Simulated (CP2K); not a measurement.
# UB3LYP/6-31G(d) (spherical functions) run of Si2NH6 (SMILES N[SiH][SiH3])

What is the vertical ionisation energy of Si2NH6 at UB3LYP/6-31G* (spherical functions)? 

Program for the calculation: CP2K 2026.2.

2 further runs of the same task are left out: 2 set aside as unsound or not needed.

## 1. The molecule

Si2NH6: 9 atoms, total charge 0, spin state doublet. SMILES: `N[SiH][SiH3]`. Geometry: relaxed at PBE0-D4/def2-TZVP. This is one conformer, not always the lowest.

Bond lengths: N1–Si2 1.725 Å, Si2–Si3 2.338 Å, N1–H4 1.007 Å, N1–H5 1.007 Å, Si2–H6 1.494 Å, Si3–H7 1.491 Å, Si3–H8 1.490 Å, Si3–H9 1.488 Å. Some angles: N1–Si2–Si3 110.8°, N1–Si2–H6 105.7°, Si3–Si2–H6 112.7°, Si2–N1–H4 121.0°, Si2–N1–H5 120.5°, Si2–Si3–H7 114.8°, Si2–Si3–H8 108.4°, Si2–Si3–H9 108.6°, H4–N1–H5 111.4°, H7–Si3–H8 107.8°.

## 2. A single-point energy at UB3LYP/6-31G(d) (spherical functions)

File molecule.xyz:

```xyz
9

N     -0.800100     0.840300    -1.401300
Si    -0.412600     0.902100     0.278900
Si     0.627800    -1.077000     0.962500
H     -1.356700     0.089900    -1.777700
H     -0.920900     1.689300    -1.930000
H      0.461600     2.102100     0.448200
H      1.938500    -1.353900     0.307200
H     -0.282400    -2.217000     0.659800
H      0.833300    -1.021900     2.435300
```

File molecule.inp:

```
&GLOBAL
    PROJECT molecule
    RUN_TYPE ENERGY
    PRINT_LEVEL MEDIUM
&END GLOBAL

&FORCE_EVAL
    METHOD QUICKSTEP
    &DFT
        BASIS_SET_FILE_NAME ./6_31gs.basis
        POTENTIAL_FILE_NAME POTENTIAL
        MULTIPLICITY 2
        SPIN_POLARIZED T
        &QS
            METHOD GAPW
            EPS_DEFAULT 1.0E-10
        &END QS
        &MGRID
            CUTOFF 280
            REL_CUTOFF 50
            NGRIDS 4
        &END MGRID
        &POISSON
            PERIODIC NONE
            POISSON_SOLVER MULTIPOLE
        &END POISSON
        &SCF
            SCF_GUESS ATOMIC
            EPS_SCF 1.0E-07
            MAX_SCF 150
            ADDED_MOS 5
            &DIAGONALIZATION
                ALGORITHM STANDARD
            &END DIAGONALIZATION
            &MIXING
                METHOD DIRECT_P_MIXING
                ALPHA 0.4
            &END MIXING
        &END SCF
        &XC
            &XC_FUNCTIONAL
                &HYB_GGA_XC_B3LYP
                &END HYB_GGA_XC_B3LYP
            &END XC_FUNCTIONAL
            &HF
                FRACTION 0.2
                &SCREENING
                    EPS_SCHWARZ 1.0E-10
                &END SCREENING
                &MEMORY
                    MAX_MEMORY 1050
                &END MEMORY
            &END HF
        &END XC
        &PRINT
            &MOMENTS
                PERIODIC F
                REFERENCE COM
                MAX_MOMENT 1
            &END MOMENTS
            &MO ON
                ENERGIES T
                OCCUPATION_NUMBERS T
                NDIGITS 6
                &EACH
                    QS_SCF 0
                &END EACH
                ADD_LAST NUMERIC
            &END MO
            &LOWDIN ON
            &END LOWDIN
            &HIRSHFELD OFF
            &END HIRSHFELD
        &END PRINT
    &END DFT
    &SUBSYS
        &CELL
            ABC 10.3 11.3 11.4
            PERIODIC NONE
        &END CELL
        &TOPOLOGY
            COORD_FILE_NAME molecule.xyz
            COORD_FILE_FORMAT XYZ
            &CENTER_COORDINATES
            &END CENTER_COORDINATES
        &END TOPOLOGY
        &KIND N
            BASIS_SET 6-31Gs
            POTENTIAL ALL
            LEBEDEV_GRID 194
            RADIAL_GRID 100
        &END KIND
        &KIND Si
            BASIS_SET 6-31Gs
            POTENTIAL ALL
            LEBEDEV_GRID 194
            RADIAL_GRID 100
        &END KIND
        &KIND H
            BASIS_SET 6-31Gs
            POTENTIAL ALL
            LEBEDEV_GRID 194
            RADIAL_GRID 100
        &END KIND
    &END SUBSYS
&END FORCE_EVAL
```

On the command line:

```sh
$ OMP_NUM_THREADS=1 cp2k.psmp molecule.inp > molecule.out
```

The log of the run, shortened:

```text
CP2K| version string:                                       CP2K version 2026.2
[...]
 GLOBAL| Method name                                                        CP2K
[...]
 GLOBAL| Run type                                                         ENERGY
[...]
 DFT| Spin unrestricted (spin-polarized) Kohn-Sham calculation               UKS
 DFT| Multiplicity                                                             2
[...]
 DFT| Charge                                                                   0
[...]
 FUNCTIONAL| HYB_GGA_XC_B3LYP:
[...]
 QS| Method:                                                                GAPW
[...]
 QS| Density cutoff [a.u.]:                                                140.0
[...]
 QS| Relative density cutoff [a.u.]:                                        25.0
[...]
                             - Atoms:                                          9
[...]
                             - Spherical basis functions:                     62
[...]
 Number of electrons:                                                         21
[...]
     1 P_Mix/Diag. 0.40E+00    4.6     0.25354680      -637.5720947304 -6.38E+02
[...]
    18 DIIS/Diag.  0.72E-07    2.6     0.00000002      -637.3123334695 -9.09E-13
  *** SCF run converged in    18 steps ***
[...]
  Overlap energy of the core charge distribution:               0.00000058174880
  Self energy of the core charge distribution:               -307.58323498585605
  Core Hamiltonian energy:                                   -327.97243628024569
  Hartree energy:                                              88.18720802505386
  Exchange-correlation energy:                                -13.15583785772450
  Hartree-Fock Exchange energy:                                -9.89204809827598
[...]
  Ideal and single determinant S**2 :                    0.750000       0.752530
[...]
                     Mulliken Population Analysis
 #  Atom  Element  Kind  Atomic population (alpha,beta) Net charge  Spin moment
       1     N        1         4.003018     3.828736    -0.831754     0.174281
       2     Si       2         7.224579     6.497015     0.278406     0.727565
       3     Si       2         6.969155     6.902487     0.128357     0.066668
       4     H        3         0.328650     0.336334     0.335016    -0.007684
       5     H        3         0.326668     0.334381     0.338951    -0.007713
       6     H        3         0.547090     0.527599    -0.074689     0.019491
       7     H        3         0.544919     0.509031    -0.053950     0.035888
       8     H        3         0.528168     0.533341    -0.061510    -0.005173
       9     H        3         0.527753     0.531075    -0.058828    -0.003322
 # Total charge and spin       21.000000    20.000000    -0.000000     1.000000
[...]
  Dipole moment [Debye]
    X= -0.1001699E+01 Y=  0.4601898E+00 Z= -0.1605446E+01  Total=      1.9474686
 ENERGY| Total FORCE_EVAL ( QS ) energy [hartree]           -637.312333469500459
[...]
```

Wall time 50 s (1 thread of Arm Neoverse V2, shared host); peak memory 0.9 GiB.

## 3. The singlet cation at the same level

File gas.inp:

```
&GLOBAL
  PROJECT_NAME gas
  RUN_TYPE ENERGY
  PRINT_LEVEL MEDIUM
&END GLOBAL
&FORCE_EVAL
  METHOD Quickstep
  &DFT
    BASIS_SET_FILE_NAME ./6_31gs.basis
    POTENTIAL_FILE_NAME POTENTIAL
    CHARGE 1
    MULTIPLICITY 1
    &QS
      METHOD GAPW
      EPS_DEFAULT 1.0E-10
    &END QS
    &MGRID
      CUTOFF 280
      REL_CUTOFF 50
      NGRIDS 4
    &END MGRID
    &POISSON
      PERIODIC NONE
      POISSON_SOLVER MULTIPOLE
    &END POISSON
    &SCF
      SCF_GUESS ATOMIC
      EPS_SCF 1.0E-06
      MAX_SCF 30
      &OT ON
        MINIMIZER DIIS
        PRECONDITIONER FULL_ALL
      &END OT
      &OUTER_SCF
        EPS_SCF 1.0E-06
        MAX_SCF 10
      &END OUTER_SCF
    &END SCF
    &XC
      &XC_FUNCTIONAL
        &HYB_GGA_XC_B3LYP
        &END HYB_GGA_XC_B3LYP
      &END XC_FUNCTIONAL
      &HF
        FRACTION 0.2
        &SCREENING
          EPS_SCHWARZ 1.0E-10
          SCREEN_ON_INITIAL_P F
        &END SCREENING
        &INTERACTION_POTENTIAL
          POTENTIAL_TYPE COULOMB
        &END INTERACTION_POTENTIAL
        &MEMORY
          MAX_MEMORY 1050
        &END MEMORY
      &END HF
    &END XC
    &PRINT
      &MOMENTS
        PERIODIC F
        REFERENCE COM
        MAX_MOMENT 1
      &END MOMENTS
      &MO_CUBES
        NLUMO 5
        NHOMO -1
        WRITE_CUBE F
      &END MO_CUBES
      &LOWDIN ON
      &END LOWDIN
      &HIRSHFELD OFF
      &END HIRSHFELD
    &END PRINT
  &END DFT
  &SUBSYS
    &CELL
      ABC [angstrom] 10.3 11.3 11.4
      PERIODIC NONE
    &END CELL
    &COORD
      N      4.059000     6.547750     4.046050
      Si     4.446500     6.609550     5.726250
      Si     5.486900     4.630450     6.409850
      H      3.502400     5.797350     3.669650
      H      3.938200     7.396750     3.517350
      H      5.320700     7.809550     5.895550
      H      6.797600     4.353550     5.754550
      H      4.576700     3.490450     6.107150
      H      5.692400     4.685550     7.882650
    &END COORD
    &KIND N
      BASIS_SET 6-31Gs
      POTENTIAL ALL
      LEBEDEV_GRID 194
      RADIAL_GRID 100
    &END KIND
    &KIND Si
      BASIS_SET 6-31Gs
      POTENTIAL ALL
      LEBEDEV_GRID 194
      RADIAL_GRID 100
    &END KIND
    &KIND H
      BASIS_SET 6-31Gs
      POTENTIAL ALL
      LEBEDEV_GRID 194
      RADIAL_GRID 100
    &END KIND
  &END SUBSYS
&END FORCE_EVAL
```

On the command line:

```sh
$ OMP_NUM_THREADS=1 cp2k.psmp gas.inp > gas.out
```

The log of the run, shortened:

```text
CP2K| version string:                                       CP2K version 2026.2
[...]
 GLOBAL| Method name                                                        CP2K
[...]
 GLOBAL| Run type                                                         ENERGY
[...]
 DFT| Spin restricted Kohn-Sham (RKS) calculation                            RKS
 DFT| Multiplicity                                                             1
[...]
 DFT| Charge                                                                   1
[...]
 FUNCTIONAL| HYB_GGA_XC_B3LYP:
[...]
 QS| Method:                                                                GAPW
[...]
 QS| Density cutoff [a.u.]:                                                140.0
[...]
 QS| Relative density cutoff [a.u.]:                                        25.0
[...]
                             - Atoms:                                          9
[...]
                             - Spherical basis functions:                     62
[...]
 Number of electrons:                                                         40
[...]
     1 OT DIIS     0.15E+00    3.5     0.62572595      -588.2765870373 -5.88E+02
[...]
    10 OT DIIS     0.15E+00    1.4     0.00000035      -637.0546615605 -7.05E-10
  *** SCF run converged in    10 steps ***
[...]
  Overlap energy of the core charge distribution:               0.00000058174880
  Self energy of the core charge distribution:               -307.58323498585605
  Core Hamiltonian energy:                                   -328.33284249047995
  Hartree energy:                                              88.51781980929037
  Exchange-correlation energy:                                -12.90987265093121
  Hartree-Fock Exchange energy:                                -9.83005453995602
[...]
  Dipole moment [Debye]
    X= -0.2086719E+01 Y=  0.2117491E+01 Z= -0.1392022E+01  Total=      3.2826653
[...]
 WARNING : did not converge in ot_eigensolver
 number of iterations          299  exceeded maximum
 current gradient / target gradient   1.4396832803638020E-005  /    1.0000000000000001E-005
[...]
 HOMO - LUMO gap [eV] :    4.693051
 ENERGY| Total FORCE_EVAL ( QS ) energy [hartree]           -637.054661560526711
[...]
```

It took 63 s on 1 thread of Arm Neoverse V2, shared host; peak memory 0.72 GiB.

## 4. Summary of results

Level: UB3LYP/6-31G* (spherical functions).

| quantity | value |
| --- | --- |
| doublet Si2NH6: total energy | -637.31233 Eh |
| doublet Si2NH6: dipole moment | 1.95 D |
| doublet Si2NH6: HOMO energy (highest over α and β) | -4.70 eV |
| doublet Si2NH6: LUMO energy (lowest over α and β) | -2.06 eV |
| doublet Si2NH6: ⟨S²⟩ | 0.753 |
| singlet cation: total energy | -637.05466 Eh |
| singlet cation: HOMO energy | -13.95 eV |
| singlet cation: LUMO energy | -9.25 eV |
| singlet cation: HOMO–LUMO gap | 4.69 eV |
| vertical ionisation energy (to the singlet cation) | 7.012 eV |

**Reading.** The vertical ionisation energy comes to 7.01 eV (677 kJ/mol). Only the singlet of the ionised species was computed; a triplet could lie lower.
